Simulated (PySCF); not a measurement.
Predicted microwave data (PBE0-D3(BJ)/def2-SVP geometry optimisation, gas phase in PySCF 2.14.0) for one isomer of C3H6S:

| Quantity | Value |
| --- | --- |
| Rotational constants | A = 18583, B = 3468, C = 2979 MHz |
| Dipole components | \|μa\| = 0.85 D, \|μb\| = 1.40 D, \|μc\| = 0.00 D |
| Inertial defect | -3.28 u·Å² |
| κ | -0.94 |

Question: Which structure is it? (One computed conformer of each.)
A. `[CH2:1]=[CH:2][S:3][CH3:4]` with C1–C2–S3–C4 -179°
B. thietane (`C1CSC1`)
C. thioacetone (`C(=S)(C)C`)
D. `C[C@H]1CS1`
E. `[SH:1][CH:2]1[CH2:3][CH2:4]1` with H–S1–C2–C3 -36°

Answer: A. It is C=CSC, a near-prolate asymmetric top, point group Cs. The candidates at the same level (rigid rotor, commonest isotopes):

```json
{"SMILES": "SC1CC1", "A (MHz)": "16041", "B (MHz)": "3741", "C (MHz)": "3512", "μa (D)": "1.48", "μb (D)": "0.00", "μc (D)": "0.43", "Δ (u·Å²)": "-22.71", "point group": "Cs", "rotor": "near-prolate asymmetric top"}
{"SMILES": "CC(C)=S", "A (MHz)": "8763", "B (MHz)": "4941", "C (MHz)": "3289", "μa (D)": "2.79", "μb (D)": "0.00", "μc (D)": "0.02", "Δ (u·Å²)": "-6.28", "point group": "near C2v", "rotor": "asymmetric top"}
{"SMILES": "C[C@H]1CS1", "A (MHz)": "11720", "B (MHz)": "4866", "C (MHz)": "3952", "μa (D)": "1.60", "μb (D)": "1.17", "μc (D)": "0.24", "Δ (u·Å²)": "-19.09", "point group": "C1", "rotor": "asymmetric top"}
{"SMILES": "C1CSC1", "A (MHz)": "10177", "B (MHz)": "6675", "C (MHz)": "4458", "μa (D)": "1.85", "μb (D)": "0.00", "μc (D)": "0.19", "Δ (u·Å²)": "-12.02", "point group": "Cs", "rotor": "asymmetric top"}
{"SMILES": "C=CSC", "A (MHz)": "18583", "B (MHz)": "3468", "C (MHz)": "2979", "μa (D)": "0.85", "μb (D)": "1.40", "μc (D)": "0.00", "Δ (u·Å²)": "-3.28", "point group": "Cs", "rotor": "near-prolate asymmetric top"}
```

`C1CSC1` has B 92 % too high; `C[C@H]1CS1` has B 40 % too high; `SC1CC1` has C 18 % too high; `CC(C)=S` has A 53 % too low. In the right answer the mirror of this Cs structure is the ab plane, so μc vanishes by symmetry. No structure here is proved a minimum.

Cost: 5 timed runs behind this (PBE0-D3(BJ)/def2-SVP geometry optimisation; inputs of 10 atoms) needed 9.2 to 28 s of wall time each (median 13 s), on one thread of Arm Neoverse N1 or Arm Neoverse V2 (where recorded). Some hosts were shared with other jobs.
